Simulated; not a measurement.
The cluster C5⁻. Total charge -1; doublet. Geometry PBE-D4/def2-SVPD; atoms count from 1.

Cartesian coordinates in Å:
```
C 0.971 1.340 0.385
C 0.070 0.254 0.132
C -0.243 1.343 1.011
C -0.248 -0.916 -0.476
C -0.549 -2.020 -1.051
```

Another isomer (doublet) lies 0.50 eV lower at PBE0-D4/def2-TZVPD; other spin states weren't run for this one.

(1) Estimate the Mulliken populations from the PBE0/def2-TZVPD orbitals of the program.

(2) Where does the spin sit?

(3) And the Mayer bond orders between bonded heavy atoms (over 0.3)?

## Answers

(1) 
```csv
atom,charge (e),spin (α − β)
C1,-0.41,0.21
C2,0.20,0.29
C3,-0.41,0.21
C4,0.30,0.04
C5,-0.68,0.25
```
Mulliken values and Mayer orders depend strongly on the basis. With diffuse functions, as here, like atoms can get unlike values, and bond orders can come out too low or too high.

(2) Summed by element: C 1.00, of 1 unpaired in all. Largest on single atoms: C2 0.29, C5 0.25, C3 0.21.

(3) C1–C2 0.95 (1.43 Å); C1–C3 1.60 (1.37 Å); C2–C3 0.95 (1.43 Å); C2–C4 1.48 (1.36 Å); C4–C5 0.36 (1.28 Å).
